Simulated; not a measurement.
Input:

Input:
```yaml
crystal:
  periodic: [false, false, false]
  atoms:
    - {symbol: C, position_ang: [-0.00000000, 0.00000000, -0.00000000]}
    - {symbol: H, position_ang: [0.62054657, 0.62688914, 0.63896175]}
    - {symbol: H, position_ang: [-0.64285838, -0.62489528, 0.61852983]}
    - {symbol: H, position_ang: [0.63693263, -0.63278043, -0.61664082]}
    - {symbol: H, position_ang: [-0.61462083, 0.63078657, -0.64085076]}
basis:
  gaussian:
    orbitals: def2-SVPD
magnetization: {spin_polarized: true, initial_magnetization: 2}
correlation: {method: ccsd_t, electrons: outside_noble_gas}
```

Problem. What final total energy does it print?

Solution. -39.97679 Eh (CCSD(T)/def2-SVPD). The basis has 52 functions.

This state (charge 0, triplet) is run at the relaxed geometry of the species with charge 0 and multiplicity 1, and is a spin state other than that species' own.
